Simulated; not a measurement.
Input for the program: U-CCSD(T)/cc-pVTZ on OH, 2S+1 = 2, a point of a bond scan (R = 0.977 Å).

Input:
```yaml
crystal:
  periodic: [false, false, false]
  atoms:
    - {symbol: O, position_ang: [-0.00000000, -0.00000000, -0.10853160]}
    - {symbol: H, position_ang: [0.00000000, 0.00000000, 0.86825282]}
basis:
  gaussian:
    orbitals: cc-pVTZ
magnetization: {spin_polarized: true, initial_magnetization: 1}
correlation: {method: ccsd_t, electrons: outside_noble_gas}
scf: {omitted_lower_state_checks: [cluster_reference]}
```

The head of its log:

```
WARN dft: RAYON_NUM_THREADS=1 ignored (pool sized by the plan → 1); use --threads N
Functional definition: HF
these checks for a lower state are left out or cut short: cluster_reference
integrals: 0.02 GiB planned
261 factors; integrals over basis functions are off by at most 8.8e-4 eV
mean field: 0.06 GiB planned
mean field evaluation 1: about -2051.7598 eV, gradient 1.2e1 eV
mean field evaluation 2: about -2051.7601 eV, gradient 1.2e1 eV
mean field evaluation 4: about -2052.2475 eV, gradient 1.3e0 eV
mean field evaluation 8: about -2052.2544 eV, gradient 6.0e-4 eV
mean field evaluation 16: about -2052.2544 eV, gradient 2.5e-5 eV
mean field -2052.25440192 eV, -75.4189582026 hartree, gradient 1.6e-6 eV, S^2 0.756142; 2 other end points of the search recorded, 0 dependent functions left out
1 core orbitals not correlated
reference -2052.25440192 eV, -75.4189582026 hartree; 4, 3 occupied and 39, 40 virtual orbitals, 261 factors
```

Problem. Predict the final total energy.

Solution. -75.6377 hartree (reference determinant -75.4190, T1 diagnostic 0.007).
